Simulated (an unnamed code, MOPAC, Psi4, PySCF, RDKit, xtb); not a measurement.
Pair of molecules: HCl (SMILES Cl) (first 2 atoms) with HCl (SMILES Cl); geometry from B3LYP-D3(BJ)/def2-TZVP, rigid monomers moved along the line of their centres of mass till Cl1···H4 is 2.86 Å.
(charge 0, multiplicity 1):
```xyz
4

Cl    -0.16304     0.37939    -0.10163
H      0.96354    -0.22873    -0.19615
Cl     0.42894     0.11490     3.96917
H      0.05590     0.30024     2.75031
```

| level | interaction energy (kcal/mol) | minus MP2/CBS(aug-cc-pV(T+d)Z, aug-cc-pV(Q+d)Z) + ΔCCSD(T)/aug-cc-pV(T+d)Z | cost |
|---|---|---|---|
| UFF | -0.11 | 1.61 | - |
| GFN-FF | -2.47 | -0.74 | - |
| PM3 | -0.96 | 0.76 | - |
| PM6 | -1.11 | 0.61 | - |
| PM7 | -1.31 | 0.42 | - |
| GFN1-xTB | -1.32 | 0.41 | - |
| GFN2-xTB | -1.56 | 0.16 | - |
| HF/3-21G (no counterpoise) | -1.59 | 0.14 | - |
| HF/6-31G* | -0.87 | 0.85 | - |
| HF/6-31G* (no counterpoise) | -1.01 | 0.71 | - |
| HF/aug-cc-pV(T+d)Z | -0.76 | 0.96 | - |
| HF/aug-cc-pV(Q+d)Z | -0.77 | 0.96 | - |
| PBE/def2-TZVPPD | -1.59 | 0.13 | ×1 |
| PBE-D3(BJ)/def2-TZVPPD | -2.06 | -0.34 | ×1 |
| PBE-D4/def2-TZVPPD | -2.02 | -0.30 | ×1 |
| r2SCAN/def2-TZVPPD | -1.58 | 0.14 | ×2 |
| r2SCAN-D3(BJ)/def2-TZVPPD | -1.78 | -0.05 | ×2 |
| B3LYP/3-21G (no counterpoise) | -2.23 | -0.50 | - |
| B3LYP/6-31G* (no counterpoise) | -1.51 | 0.21 | - |
| B3LYP/6-311+G** (no counterpoise) | -1.38 | 0.35 | - |
| B3LYP/def2-TZVPPD | -1.09 | 0.64 | ×1 |
| B3LYP-D4/def2-TZVPPD | -1.74 | -0.02 | ×1 |
| PBE0/def2-TZVPPD | -1.46 | 0.27 | ×1 |
| PBE0-D3(BJ)/def2-TZVPPD | -1.92 | -0.20 | ×1 |
| PBE0-D4/def2-TZVPPD | -1.86 | -0.14 | ×1 |
| M06-2X/6-31G* (no counterpoise) | -1.77 | -0.04 | - |
| wB97X-V/def2-TZVPPD | -1.68 | 0.05 | ×3 |
| wB97M-V/def2-TZVPPD | -1.62 | 0.11 | ×4 |
| MP2/6-31G* (no counterpoise) | -1.63 | 0.10 | - |
| MP2/aug-cc-pV(D+d)Z | -1.63 | 0.09 | - |
| MP2/aug-cc-pV(T+d)Z | -1.77 | -0.04 | - |
| MP2/aug-cc-pV(Q+d)Z | -1.83 | -0.11 | ×2 |
| MP2/CBS(aug-cc-pV(T+d)Z, aug-cc-pV(Q+d)Z) | -1.88 | -0.16 | - |
| SCS-MP2/aug-cc-pV(D+d)Z | -1.38 | 0.35 | - |
| SCS-MP2/aug-cc-pV(T+d)Z | -1.48 | 0.24 | - |
| CCSD/aug-cc-pV(D+d)Z | -1.35 | 0.37 | - |
| CCSD/aug-cc-pV(T+d)Z | -1.46 | 0.27 | - |
| CCSD(T)/aug-cc-pV(D+d)Z | -1.46 | 0.26 | ×3 |
| MP2/CBS(aug-cc-pV(T+d)Z, aug-cc-pV(Q+d)Z) + ΔCCSD(T)/aug-cc-pV(T+d)Z | -1.72 | 0.00 | ×20 |
| SAPT0/jun-cc-pV(D+d)Z | -1.36 | 0.37 | - |

 The comparison column counts from a level with limits of its own.

The rows run from -2.47 (GFN-FF) to -0.11 kcal/mol (UFF). From aug-cc-pV(D+d)Z to aug-cc-pV(Q+d)Z MP2 changes by -0.20. The dispersion term adds -0.47 in PBE-D3(BJ), -0.43 in PBE-D4, -0.19 in r2SCAN-D3(BJ). The 6 functionals in def2-TZVPPD without D3 or D4 span 0.59, from wB97X-V to B3LYP.

Monomers are frozen at their geometry in the pair; levels with a basis set take the counterpoise correction. Rows marked so take none. RDKit's UFF carries no charges.

Cores are frozen in the correlated methods. CBS(a, b) extrapolates the correlation energy as X⁻³ and adds the Hartree–Fock energy of set b. Rows in 3-21G, 6-311+G**, 6-31G* carry no dispersion term and start afresh at each structure (6-31G* with six Cartesian d functions). MP2/6-31G* freezes PySCF's default core. The state that PM3, PM6, PM7 reach isn't checked; PM7 holds dispersion and hydrogen-bond terms.

The values were computed with the unnamed code with Gaussian orbitals; MOPAC for PM3, PM6, PM7 (differences of heats of formation); Psi4 for SAPT; PySCF for 3-21G rows, 6-311+G** rows, 6-31G* rows, the dispersion terms; RDKit for the force fields; xtb for the GFN methods. Values without a source in brackets are computed.

Costs are rough ratios of core time to PBE/def2-TZVPPD (about 2.9 s over the structures, on one shared machine); a dash marks a level with no comparable run of its own.
